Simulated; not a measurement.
H5NSi, SMILES `N[SiH3]`. Total charge 0; spin multiplicity 1.

Cartesian coordinates in Å:
```
N -0.9411 0.4984 -0.0620
Si 0.6253 -0.2050 0.0400
H -1.5609 0.4505 0.7306
H -1.4600 0.4355 -0.9231
H 1.2581 0.2705 1.2974
H 0.6718 -1.6982 0.0564
H 1.4069 0.2484 -1.1394
```

(1) What are the harmonic wavenumbers in cm⁻¹ at PBE0-D4/def2-TZVP (finite differences of forces, unscaled)? (An estimate is asked.)

(2) Is this a minimum?

(3) Give the ideal-gas thermochemistry at 298.15 K and 1 bar (rigid rotor, harmonic oscillator; point group Cs, symmetry number 1).

(4) And at 400, 500, 600, 800 and 1000 K?

(5) Rotational constants (cm⁻¹)?

Answers

(1) Computed: 174, 389, 625, 701, 852, 916, 924, 978, 984, 1585, 2176, 2227, 2232, 3603, 3695.

(2) Yes, all 15 modes are real.

(3) Zero-point energy 132.0 kJ/mol; H(298) − E = 145.6 kJ/mol; entropy 264.3 J/(mol·K), of which translation 156.9, rotation 87.6, vibration 19.8; G(298) − E = 66.8 kJ/mol.

(4) 
| T (K) | H − E (kJ/mol) | S (J/mol/K) | G − E (kJ/mol) |
| --- | --- | --- | --- |
| 400 | 152.9 | 285.3 | 38.8 |
| 500 | 161.3 | 303.9 | 9.3 |
| 600 | 170.6 | 320.8 | -21.9 |
| 800 | 191.4 | 350.7 | -89.2 |
| 1000 | 214.5 | 376.4 | -161.9 |

(5) 2.286, 0.4239, 0.4095.

Wall times of runs on this molecule (7 atoms): PBE0-D4/def2-TZVP relaxation, 4 s; PBE0-D4/def2-TZVP vibrational analysis, 15 s. They ran on 4 threads of Arm Neoverse V2. The hosts were shared, and the program was a development build.
